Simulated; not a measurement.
# C3H4F: rigid scan of one bond length

How does the energy of C3H4F change as one bond is stretched? A script is to give a rigid scan of one bond length; the system is C3H4F. SMILES: [CH]=CCF.

Program: an electronic-structure code through its Python package. Level of theory: PBE/6-31G*. These are calculated values, not measurements.

### Step 1. Starting point

Bond lengths: C1–C2 1.269 Å, C2–C3 1.466 Å, C3–F4 1.302 Å, C1–H5 1.106 Å, C2–H6 1.073 Å, C3–H7 1.115 Å, C3–H8 1.151 Å. Angles: C1–C2–C3 124.1°, C1–C2–H6 119.6°, C3–C2–H6 116.2°, C2–C1–H5 174.2°, C2–C3–F4 114.0°, C2–C3–H7 113.4°, C2–C3–H8 110.5°, F4–C3–H7 108.3°, F4–C3–H8 105.8°, H7–C3–H8 104.0°.

The script holds or builds the structure itself.

### Step 2. The script

Contents of c3h4f_scan.py:

```python
"""Stretching a bond of C3H4F, the rest held rigid."""

import logging
import sys
import warnings

import dft as az
import matplotlib.pyplot as plt
import numpy as np

logging.basicConfig(stream=sys.stdout, format="%(levelname)s %(message)s")
log = logging.getLogger("calc")
log.setLevel(logging.INFO)


def main() -> None:
    warnings.simplefilter("ignore", az.DeckWarning)

    geometry_ang = [
        ("C", [-0.0963, 1.1726, -0.9737]),
        ("C", [-0.3751, 0.0278, -0.5013]),
        ("C", [0.2543, -0.5445, 0.6931]),
        ("F", [-0.3877, -1.5608, 1.1941]),
        ("H", [0.0367, 2.1827, -1.4033]),
        ("H", [-1.0715, -0.6037, -1.0178]),
        ("H", [0.4211, 0.1998, 1.506]),
        ("H", [1.3107, -0.931, 0.4472]),
    ]
    system = az.Crystal.molecule()
    for symbol, xyz in geometry_ang:
        system = system.atom(symbol, xyz)

    symbols = [site.symbol for site in system.cartesian_sites]
    start = np.array([site.position_ang for site in system.cartesian_sites])
    axis = (start[3] - start[2]) / np.linalg.norm(start[3] - start[2])
    moving = [3]
    lengths, energies = [1.146, 1.198, 1.25, 1.302, 1.354, 1.407, 1.459, 1.537], []
    for length in lengths:
        xyz = start.copy()
        xyz[moving] += (length - np.linalg.norm(start[3] - start[2])) * axis
        point = az.Crystal.molecule()
        for symbol, place in zip(symbols, xyz):
            point = point.atom(symbol, place.tolist())
        calc = (
            point.calculation()
            .basis(gaussian="6-31G*")
            .functional("pbe")
            .spin("collinear", total=1)
        )
        r = calc.run().report
        energies.append(r["free_energy_ev"])
        log.info(f"r = {length:6.3f} A  E = {energies[-1]:.5f} eV  <S^2> = {abs(r['mean_field']['state']['spin_squared']):.3f}")

    # quartic fit about the minimum
    fit = np.polynomial.Polynomial.fit(lengths, np.array(energies) - min(energies), 4).convert()
    roots = [r.real for r in fit.deriv().roots() if abs(r.imag) < 1e-9 and fit.deriv(2)(r.real) > 0]
    r_e = min(roots, key=lambda r: abs(r - lengths[int(np.argmin(energies))]))
    log.info(f"minimum of the fit at {r_e:.4f} A, force constant {fit.deriv(2)(r_e):.2f} eV/A^2")
    plt.figure(figsize=(4.5, 3))
    plt.plot(lengths, np.array(energies) - min(energies), "o-")
    plt.xlabel("bond length (A)")
    plt.ylabel("E - E(min) (eV)")
    plt.tight_layout()
    plt.savefig("scan.png", dpi=100)


if __name__ == "__main__":
    main()
```

### Step 3. Launch

Started as:

```sh
$ python c3h4f_scan.py
```

Standard output:

```text
INFO r =  1.146 A  E = -5880.44480 eV  <S^2> = 0.759
INFO r =  1.198 A  E = -5881.25395 eV  <S^2> = 0.759
INFO r =  1.250 A  E = -5881.77535 eV  <S^2> = 0.759
INFO r =  1.302 A  E = -5882.08245 eV  <S^2> = 0.759
INFO r =  1.354 A  E = -5882.23028 eV  <S^2> = 0.759
INFO r =  1.407 A  E = -5882.25997 eV  <S^2> = 0.759
INFO r =  1.459 A  E = -5882.20220 eV  <S^2> = 0.759
INFO r =  1.537 A  E = -5882.00485 eV  <S^2> = 0.759
INFO minimum of the fit at 1.3958 A, force constant 32.76 eV/A^2
```

It took 30 s on 1 thread of Arm Neoverse N1, shared host; peak memory 0.22 GiB.

### Step 4. What each run gave

From the records of these 8 runs:

| run | distance (Å) | energy from run 6 (eV) | <S²> | SCF cycles | CPU time (s) |
| --- | --- | --- | --- | --- | --- |
| 1 | 1.15 | 1.8152 | 0.76 | 18 | 3.7 |
| 2 | 1.20 | 1.0060 | 0.76 | 18 | 3.7 |
| 3 | 1.25 | 0.4846 | 0.76 | 18 | 3.7 |
| 4 | 1.30 | 0.1775 | 0.76 | 17 | 3.4 |
| 5 | 1.35 | 0.0297 | 0.76 | 17 | 3.4 |
| 6 | 1.41 | 0.0000 | 0.76 | 17 | 3.4 |
| 7 | 1.46 | 0.0578 | 0.76 | 17 | 3.1 |
| 8 | 1.54 | 0.2551 | 0.76 | 18 | 3.3 |

### Step 5. Results

```
                        quantity     value
bond length at the fit's minimum  1.3958 Å
                   runs compared         8
                 range of energy  1.815 eV
      lowest point, distance (Å)      1.41
```

**Reading.** The lowest point, at 1.41, lies inside the range. The ends stand 1.82 and 0.255 eV above it. What to keep in mind:
- The rest of the molecule is held rigid at a force-field or estimated start geometry, and the basis set is modest; single-reference methods fail as a bond breaks.
